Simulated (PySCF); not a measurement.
The vertical singlet excitations below were computed for one of the candidates. Method: TDDFT PBE0/def2-SVPD, vertical, gas phase, core orbitals frozen in the response (PySCF). Geometries: GFN2-xTB, one conformer each.

| state | E (eV) | f | main configurations (H = HOMO, L = LUMO) |
| --- | --- | --- | --- |
| S1 | 5.75 | 0.0000 | H→L (97%) |
| S2 | 6.33 | 0.130 | H→L+1 (95%) |
| S3 | 6.43 | 0.021 | H-1→L (97%) |
| S4 | 6.48 | 0.024 | H-1→L+1 (65%), H→L+4 (32%) |
| S5 | 6.58 | 0.0001 | H→L+2 (97%) |
| S6 | 6.72 | 0.031 | H→L+3 (94%) |
| S7 | 7.23 | 0.0096 | H-1→L+2 (90%) |
| S8 | 7.30 | 0.0028 | H→L+5 (92%) |

Triplets computed (Tamm–Dancoff): 4.38, 5.32, 5.69 eV.

Problem. Which candidate is it? All have the formula C5H7N.
A. `n1(C)cccc1`
B. `C#C/C=N\CC`
C. `[H]/N=C(\C)CC#C`

Solution. A. Its S1, at 5.75 eV, is the highest among the candidates; the nearest of the others has S1 at 5.33 eV. S1 is HOMO→LUMO (97%). Löwdin shares by element: HOMO carbon 83% or more (atoms not listed hold the other 17%); LUMO carbon 35% or more, hydrogen 32% or more (atoms not listed hold the other 33%). At the same level the other candidates give, for their lowest levels:
- `[H]/N=C(\C)CC#C`: 5.33 eV (f 0.006); 6.39 eV (f 0.001); 6.67 eV (f 0.013); 6.79 eV (f 0.005); 6.96 eV (f 0.018); T1 4.52 eV; HOMO -7.37, LUMO -0.16 eV
- `C#C/C=N\CC`: 4.31 eV (f 0.003); 5.33 eV (f 0.000); 5.79 eV (f 0.233); 6.61 eV (f 0.001); 6.81 eV (f 0.003); T1 3.52 eV; HOMO -7.47, LUMO -1.36 eV

Run times: 3 timed runs behind this (TDDFT PBE0/def2-SVPD; inputs of 13 atoms) took 21 to 22 s of wall time each, on one thread of Arm Neoverse V1 or Arm Neoverse V2 (where recorded). Some hosts were shared with other jobs.
